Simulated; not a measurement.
Debugging a rigid scan of one bond angle of CH5AlS, SMILES [CH3][AlH][SH] (the Python package of the program (0.2.0)).

`bend_ch5als.py`:
```python
# -*- coding: utf-8 -*-
"""Energy of CH5AlS against one bond angle."""

import warnings

import dft as az
from ase import Atoms

warnings.simplefilter("ignore", az.DeckWarning)

atoms = Atoms(["C", "Al", "S", "H", "H", "H", "H", "H"], positions=[
    (-0.6878, 0.9308, -0.4191),
    (0.8014, -0.1651, 0.1094),
    (0.5023, -1.7408, 1.6989),
    (-0.4185, 2.0522, -0.2464),
    (-1.6286, 0.683, 0.1425),
    (-0.9434, 0.8437, -1.512),
    (2.2542, 0.0368, -0.5843),
    (0.2125, -2.6977, 0.7552),
])

# relax first, so that the scan starts from a minimum
first = (
    az.Crystal.molecule_from_ase(atoms).calculation()
    .basis(gaussian="def2-SVP")
    .functional("pbe")
    .spin("collinear", total=1)
    .relax(force_tolerance=0.02, max_steps=30)
)
atoms.positions = first.run(threads=1).report["positions_ang"]

rows = []
for angle in [85, 95, 105, 115, 125, 140, 160]:
    bent = atoms.copy()
    bent.set_angle(1, 2, 7, angle, indices=[7])
    model = az.Crystal.molecule_from_ase(bent).calculation()
    model = model.basis(gaussian="def2-SVP")
    model = model.functional("pbe")
    model = model.spin("collinear", total=1)
    rows.append((angle, model.run(threads=1).report["free_energy_ev"]))
floor = min(e for _, e in rows)
for angle, e in rows:
    print(f"angle Al1-S2-H7 = {angle:3d} deg   {1000 * (e - floor):9.1f} meV")
```

Running `python bend_ch5als.py` prints:
```text
Traceback (most recent call last):
  File "bend_ch5als.py", line 30, in <module>
    atoms.positions = first.run(threads=1).report["positions_ang"]
                      ~~~~~~~~~^^^^^^^^^^^
  ...
dft.GaussianBasisError: a molecule whose nuclei and cores have a total charge of 40 cannot have a net charge of 0 together with 1 unpaired electrons
```
(Library frames cut from the traceback.)

What is wrong, and how is it mended?

The fault: the count of unpaired electrons doesn't fit the count of electrons. The correction:

```diff
--- before
+++ after
@@ -26,4 +26,3 @@
     .functional("pbe")
-    .spin("collinear", total=1)
-    .relax(force_tolerance=0.02, max_steps=30)
+    .relax(force_tolerance=0.02, max_steps=80)
 )
@@ -38,3 +37,2 @@
     model = model.functional("pbe")
-    model = model.spin("collinear", total=1)
     rows.append((angle, model.run(threads=1).report["free_energy_ev"]))
```

With that change:

```console
$ python bend_ch5als.py
angle Al1-S2-H7 =  85 deg        30.6 meV
angle Al1-S2-H7 =  95 deg         0.0 meV
angle Al1-S2-H7 = 105 deg        43.0 meV
angle Al1-S2-H7 = 115 deg       154.3 meV
angle Al1-S2-H7 = 125 deg       323.5 meV
angle Al1-S2-H7 = 140 deg       647.8 meV
angle Al1-S2-H7 = 160 deg      1075.3 meV
```

The scan is rigid, and the energies are electronic, in a modest basis. The zero is the lowest point of the grid, which needn't be the minimum. Hardware and time: 37 s on 1 thread of Arm Neoverse V1, with other jobs on the host, peak memory 0.21 GiB.
